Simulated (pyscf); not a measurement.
**Hydrogen abstraction: `[CH3][CH3]` + `[Cl]` [doublet] → `[CH2][CH3]` [doublet] + `[ClH]`**

Gas phase, doublet surface, charge 0. Bonds broken: C1–H3. Bonds formed: H3–Cl9. PySCF, gas phase, ωB97X-D3(BJ)/def2-SVP geometries. Correlated levels are frozen-core, on RHF or UHF. ΔMP2 is the change of the MP2 total energy from the triple- to the quadruple-zeta basis.

Transition state (Å):

```xyz
9

C     -0.5064     0.2047    -0.2175
C     -0.5534    -0.6634     1.0036
H     -0.1451     1.4812     0.2757
H     -1.4609     0.4584    -0.6974
H      0.3180     0.0427    -0.9246
H      0.4252    -0.7040     1.5054
H     -0.8307    -1.6969     0.7247
H     -1.3002    -0.3004     1.7257
Cl     0.2235     2.6842     0.9835
```

One imaginary mode, 865i cm⁻¹; descent along it reached the two sides named, in the forms told below.

```csv
bond,change,reactant side (Å),saddle,product side
C1–H3,breaks,1.110,1.415,2.018
H3–Cl9,forms,2.296,1.444,1.303
```

Electronic energies relative to the separated reactants (kcal/mol):

```csv
level,barrier,reaction energy,reverse barrier
ωB97X-D3(BJ)/def2-TZVP,0.4,+2.7,-2.4
PBE/def2-TZVP,-7.4,-0.8,-6.6
r²SCAN/def2-TZVP,-6.7,-2.4,-4.3
B3LYP-D3(BJ)/def2-TZVP,-2.2,+2.2,-4.4
PBE0-D3(BJ)/def2-TZVP,-3.9,+0.6,-4.5
M06-2X/def2-TZVP,1.3,+2.8,-1.5
ωB97M-D3(BJ)/def2-TZVP,1.3,+2.2,-1.0
HF/def2-TZVP,17.4,+6.4,10.9
MP2/def2-QZVPP,1.7,+1.5,0.2
CCSD/def2-TZVPP,6.2,+3.7,2.4
CCSD(T)/def2-TZVPP,3.9,+3.2,0.7
CCSD(T)/def2-TZVPP + ΔMP2(QZVPP),2.7,+2.4,0.4
```

With CCSD(T)/def2-TZVPP + ΔMP2(QZVPP) energies and thermal terms (ideal gas, 1 atm, RRHO with modes under 100 cm⁻¹ raised to 100, one conformer, R ln 2 for chiral ones without a mode under 150 cm⁻¹), in kcal/mol:

```csv
T (K),ΔH‡,ΔG‡,ΔH,ΔG
298,-2.4,3.3,-2.1,-6.2
600,-2.0,9.0,-1.5,-10.5
900,-1.5,14.4,-1.4,-15.1
1200,-1.2,19.6,-1.5,-19.7
```

On the product side the descent ends in a complex, 4.3 kcal/mol under the separated species and 1.9 kcal/mol under the saddle at ωB97X-D3(BJ)/def2-TZVP. At PBE, r²SCAN, B3LYP-D3(BJ), PBE0-D3(BJ) this geometry lies under the reactants; that is no barrier but a single point on another level's saddle; such a level's own saddle was not sought. At ωB97X-D3(BJ), r²SCAN, B3LYP-D3(BJ), PBE0-D3(BJ), M06-2X, ωB97M-D3(BJ) the saddle lies under the separated products, which points to a path from their complex (located at ωB97X-D3(BJ) alone), and parting the products costs more than the saddle. At PBE this geometry lies under the product side: in single points on another level's saddle the reverse barrier vanishes. This is the saddle that the search found; another between the same sides may lie lower. The angle at the transferred H is 171°. The CCSD(T) − MP2 part came from the unnamed code, without density fitting, on the same reference. Left out: orbital degeneracy and the spin-orbit lowering of Cl.
